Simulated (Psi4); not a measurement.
# C2H4F2 (1,1-difluoroethane) at HF/STO-3G

What is the vertical ionisation energy of C2H4F2 (1,1-difluoroethane) at HF/STO-3G? 

The results are computed with Psi4 1.11.

## Step 1: The molecule

C2H4F2: 8 atoms, total charge 0, spin state singlet. As SMILES, `CC(F)F`. The shape is that of a PBE0-D4/def2-TZVP optimisation.

Bond lengths: C1–C2 1.497 Å, C2–F3 1.361 Å, C2–F4 1.361 Å, C1–H5 1.091 Å, C1–H6 1.091 Å, C1–H7 1.090 Å, C2–H8 1.095 Å. Some angles: C1–C2–F3 110.3°, C1–C2–F4 110.3°, F3–C2–F4 107.0°, C1–C2–H8 114.0°, F3–C2–H8 107.5°, F4–C2–H8 107.5°, C2–C1–H5 109.4°, C2–C1–H6 109.9°, C2–C1–H7 109.9°, H5–C1–H6 109.3°.

## Step 2: Energy and forces at HF/STO-3G

c2h4f2.xyz reads:

```xyz
8
C2H4F2
C      0.003300     0.777600     0.023300
C     -0.052000    -0.718200    -0.008200
F      0.925500    -1.243400     0.779100
F      0.168200    -1.172100    -1.271900
H      0.981400     1.111900    -0.325400
H     -0.157200     1.132800     1.041800
H     -0.771000     1.190600    -0.624000
H     -1.006100    -1.136400     0.329500
```

c2h4f2.py reads:

```python
import psi4

psi4.set_memory('1600 MB')
psi4.set_num_threads(1)
psi4.set_output_file('output.dat', False)

with open('c2h4f2.xyz') as f:
    atoms = ''.join(f.readlines()[2:])
m = psi4.geometry('0 1\n' + atoms + 'symmetry c1')

psi4.set_options({
    'basis': 'STO-3G',
    'reference': 'rhf',
    'puream': True,
    'e_convergence': 1e-09,
    'd_convergence': 1e-08,
    'scf_type': 'pk',
})

e, wfn = psi4.gradient("scf", return_wfn=True)
psi4.oeprop(wfn, "WIBERG_LOWDIN_INDICES", "QUADRUPOLE", "MULLIKEN_CHARGES", title="SCF")
print('gradient / Eh bohr^-1')
print(e.np.round(6))
print(f'energy = {wfn.energy():.10f} Eh')
```

Command:

```sh
$ python c2h4f2.py
```

output.dat:

```text
[...]
  Running in c1 symmetry.
[...]
  Nuclear repulsion =  132.710581920423635
[...]
  Multiplicity = 1
[...]
  Nalpha       = 17
  Nbeta        = 17
[...]
    Number of basis functions: 24
[...]
   @RHF iter   1:  -273.09061605597651   -2.36104e+00   1.68251e-02 DIIS/ADIIS
[...]
   @RHF iter  10:  -273.21193680993935   -6.25278e-13   3.20437e-09 DIIS
[...]
  @RHF Final Energy:  -273.21193680993935
   => Energetics <=
    Nuclear Repulsion Energy =            132.7105819204236354
    One-Electron Energy =                -644.6214548849654875
    Two-Electron Energy =                 238.6989361546025066
    Total Energy =                       -273.2119368099393455
[...]
  -Total Gradient:
     Atom            X                  Y                   Z
    ------   -----------------  -----------------  -----------------
       1        0.005275429194    -0.046826840663    -0.003664357019
       2        0.003673087754     0.031737748879    -0.000151401942
       3       -0.020867723439     0.010148020117    -0.017503718379
       4       -0.004265272744     0.008561236790     0.027348751631
       5        0.004922845018     0.000191085853    -0.001791119385
       6       -0.001188193464    -0.000294800507     0.005020547098
       7       -0.004125343407    -0.000035698458    -0.003013866519
       8        0.016575171089    -0.003480752011    -0.006244835486
[...]
 Multipole Moments:
 ------------------------------------------------------------------------------------
     Multipole            Electronic (a.u.)      Nuclear  (a.u.)        Total (a.u.)
 ------------------------------------------------------------------------------------
 L = 1.  Multiply by 2.5417464519 to convert [e a0] to [Debye]
 Dipole X            :          2.0909890           -2.4677971           -0.3768081
 Dipole Y            :         -5.2180141            5.6432636            0.4252495
 Dipole Z            :         -0.9534626            1.1074789            0.1540163
 Magnitude           :                                                    0.5886786
 L = 2.  Multiply by 1.3450342976 to convert [e a0^2] to [Debye ang]
 Quadrupole XX       :        -45.2538348           30.1761169          -15.0777179
 Quadrupole XY       :         21.8753714          -21.5755121            0.2998593
[...]
  Mulliken Charges: (a.u.)
   Center  Symbol    Alpha    Beta     Spin     Total
       1     C     3.10319  3.10319  0.00000 -0.20638
       2     C     2.87748  2.87748  0.00000  0.24503
       3     F     4.58234  4.58234  0.00000 -0.16468
       4     F     4.58235  4.58235  0.00000 -0.16470
       5     H     0.46021  0.46021  0.00000  0.07959
       6     H     0.46150  0.46150  0.00000  0.07699
       7     H     0.46149  0.46149  0.00000  0.07702
       8     H     0.47144  0.47144  0.00000  0.05712
   Total alpha = 17.00000, Total beta = 17.00000, Total charge =  0.00000
[...]
```

On the terminal:

```text
gradient / Eh bohr^-1
[[ 5.2750e-03 -4.6827e-02 -3.6640e-03]
 [ 3.6730e-03  3.1738e-02 -1.5100e-04]
 [-2.0868e-02  1.0148e-02 -1.7504e-02]
 [-4.2650e-03  8.5610e-03  2.7349e-02]
 [ 4.9230e-03  1.9100e-04 -1.7910e-03]
 [-1.1880e-03 -2.9500e-04  5.0210e-03]
 [-4.1250e-03 -3.6000e-05 -3.0140e-03]
 [ 1.6575e-02 -3.4810e-03 -6.2450e-03]]
energy = -273.2119368099 Eh
```

Wall time 1.5 s (1 thread of Intel Xeon Platinum 8488C (Sapphire Rapids), shared host); peak memory 0.18 GiB.

## Step 3: The doublet cation, same level

input.json reads:

```json
{
  "schema_name": "qcschema_input",
  "schema_version": 1,
  "molecule": {
    "schema_name": "qcschema_molecule",
    "schema_version": 2,
    "symbols": ["C", "C", "F", "F", "H", "H", "H", "H"],
    "geometry": [0.0062361, 1.46945103, 0.04403062, -0.09826576, -1.3572013, -0.01549575, 1.74894153, -2.34968546, 1.47228562, 0.31785193, -2.21494799, -2.40354266, 1.85457722, 2.10118648, -0.61491688, -0.29706495, 2.14068175, 1.96871668, -1.45697884, 2.24990792, -1.1791891, -1.90125345, -2.14748477, 0.62266476],
    "molecular_charge": 1,
    "molecular_multiplicity": 2,
    "fix_symmetry": "c1",
    "fix_com": true,
    "fix_orientation": true
  },
  "driver": "gradient",
  "model": {
    "method": "scf",
    "basis": "STO-3G"
  },
  "keywords": {
    "reference": "uhf",
    "puream": true,
    "e_convergence": 1e-09,
    "d_convergence": 1e-08,
    "scf_type": "pk",
    "maxiter": 200
  }
}
```

Command:

```sh
$ psi4 --qcschema input.json -n 1 --memory 1600MB
```

stdout:

```text
[...]
  Running in c1 symmetry.
[...]
  Nuclear repulsion =  132.710582025811732
[...]
  Multiplicity = 2
[...]
  Nalpha       = 17
  Nbeta        = 16
[...]
    Number of basis functions: 24
[...]
   @UHF iter   1:  -272.65122494890034   -1.92165e+00   2.12698e-02 ADIIS/DIIS
[...]
   @UHF iter  34:  -272.84054514801733   -2.55795e-12   7.60802e-09 DIIS
[...]
   @S^2 Observed:                7.612770659E-01
[...]
    Orbital Energies [Eh]
    ---------------------
    Alpha Occupied:
       1A    -26.445875     2A    -26.445673     3A    -11.568586
       4A    -11.370711     5A     -1.962923     6A     -1.900158
       7A     -1.322050     8A     -1.146961     9A     -1.042499
      10A     -1.000363    11A     -0.981217    12A     -0.932507
      13A     -0.860939    14A     -0.851012    15A     -0.805750
      16A     -0.803046    17A     -0.779558
    Alpha Virtual:
      18A      0.185671    19A      0.214141    20A      0.330486
      21A      0.345564    22A      0.447734    23A      0.455849
      24A      0.470997
[...]
  @UHF Final Energy:  -272.84054514801733
   => Energetics <=
    Nuclear Repulsion Energy =            132.7105820258117319
    One-Electron Energy =                -632.1587711904765001
    Two-Electron Energy =                 226.6076440166474413
    Total Energy =                       -272.8405451480173269
  UHF NO Occupations:
  HONO-2 :   15  A 1.9981295
  HONO-1 :   16  A 1.9975368
[...]
 Multipole Moments:
 ------------------------------------------------------------------------------------
     Multipole            Electronic (a.u.)      Nuclear  (a.u.)        Total (a.u.)
 ------------------------------------------------------------------------------------
 L = 1.  Multiply by 2.5417464519 to convert [e a0] to [Debye]
 Dipole X            :        -16.3754684           16.2482432           -0.1272252
 Dipole Y            :         35.3638376          -36.0639113           -0.7000737
 Dipole Z            :          7.4310541           -7.4128287            0.0182254
 Magnitude           :                                                    0.7117736
[...]
  -Total Gradient:
     Atom            X                  Y                   Z
    ------   -----------------  -----------------  -----------------
       1       -0.004139635472    -0.100478147207    -0.002040510464
       2       -0.030630485808     0.100000354436     0.014849758940
       3        0.000218683985    -0.007027635141     0.000492258458
       4       -0.000318362097    -0.007003341982    -0.000998024475
       5       -0.002358516899     0.003040345627     0.000991929196
       6        0.001275908142     0.005919486725    -0.003374083959
       7        0.003330367493     0.005702330128     0.002139538053
       8        0.032622040657    -0.000153392585    -0.012060865750
[...]
```

The result, in JSON:

```text
{
 "driver": "gradient",
 "model": {
  "method": "scf",
  "basis": "STO-3G"
 },
 "success": true,
 "return_result": [-0.004139635471674641, -0.1004781472071696, -0.0020405104637583093, -0.03063048580764066, 0.10000035443586358, 0.014849758940105928, 0.00021868398457375315, -0.007027635140739286, 0.0004922584582548462, -0.0003183620973138748, -0.007003341982472877, -0.0009980244752457734, -0.002358516899143126, 0.00304034562731402, 0.000991929196336519, 0.0012759081423198843, 0.00591948672453671, -0.0033740839589919136, 0.0033303674925192484, 0.005702330128092181, 0.0021395380530762897, 0.032622040657103224, -0.0001533925851598117, -0.012060865749945263],
 "properties": {
  "calcinfo_nbasis": 24,
  "calcinfo_nmo": 24,
  "calcinfo_nalpha": 17,
  "calcinfo_nbeta": 16,
  "calcinfo_natom": 8,
  "nuclear_repulsion_energy": 132.71058202581173,
  "return_energy": -272.8405451480173,
  "return_gradient": [-0.004139635471674641, -0.1004781472071696, -0.0020405104637583093, -0.03063048580764066, 0.10000035443586358, 0.014849758940105928, 0.00021868398457375315, -0.007027635140739286, 0.0004922584582548462, -0.0003183620973138748, -0.007003341982472877, -0.0009980244752457734, -0.002358516899143126, 0.00304034562731402, 0.000991929196336519, 0.0012759081423198843, 0.00591948672453671, -0.0033740839589919136, 0.0033303674925192484, 0.005702330128092181, 0.0021395380530762897, 0.032622040657103224, -0.0001533925851598117, -0.012060865749945263],
  "scf_one_electron_energy": -632.1587711904765,
  "scf_two_electron_energy": 226.60764401664744,
  "scf_dipole_moment": [-0.12722522334647124, -0.7000737135976465, 0.018225407813090122],
  "scf_total_energy": -272.8405451480173,
  "scf_total_gradient": [-0.004139635471674641, -0.1004781472071696, -0.0020405104637583093, -0.03063048580764066, 0.10000035443586358, 0.014849758940105928, 0.00021868398457375315, -0.007027635140739286, 0.0004922584582548462, -0.0003183620973138748, -0.007003341982472877, -0.0009980244752457734, -0.002358516899143126, 0.00304034562731402, 0.000991929196336519, 0.0012759081423198843, 0.00591948672453671, -0.0033740839589919136, 0.0033303674925192484, 0.005702330128092181, 0.0021395380530762897, 0.032622040657103224, -0.0001533925851598117, -0.012060865749945263],
  "scf_iterations": 34
 }
}
```

Wall time 1.6 s (1 thread of Intel Xeon Platinum 8488C (Sapphire Rapids), shared host); peak memory 0.18 GiB.

## Step 4: Results

Level: HF/STO-3G.

```
                                          quantity          value
                      singlet C2H4F2: total energy  -273.21194 Eh
                     singlet C2H4F2: dipole moment         1.50 D
                       singlet C2H4F2: HOMO energy      -10.75 eV
                       singlet C2H4F2: LUMO energy       15.07 eV
                     singlet C2H4F2: HOMO–LUMO gap       25.82 eV
          singlet C2H4F2: largest force on an atom     2.430 eV/Å
                      doublet cation: total energy  -272.84055 Eh
doublet cation: HOMO energy (highest over α and β)      -18.14 eV
 doublet cation: LUMO energy (lowest over α and β)       -9.37 eV
                              doublet cation: ⟨S²⟩          0.761
          doublet cation: largest force on an atom     5.432 eV/Å
vertical ionisation energy (to the doublet cation)      10.106 eV
```

**Reading.** Removing an electron at fixed nuclei costs 10.11 eV (233 kcal/mol). The largest force (singlet C2H4F2) is 2.43 eV/Å: the shape isn't a stationary point for this species at this level. The negative HOMO energy of the first species, 10.75 eV, lies 0.64 eV above that difference. In a minimal basis such a difference can be off by several eV, whatever the method.
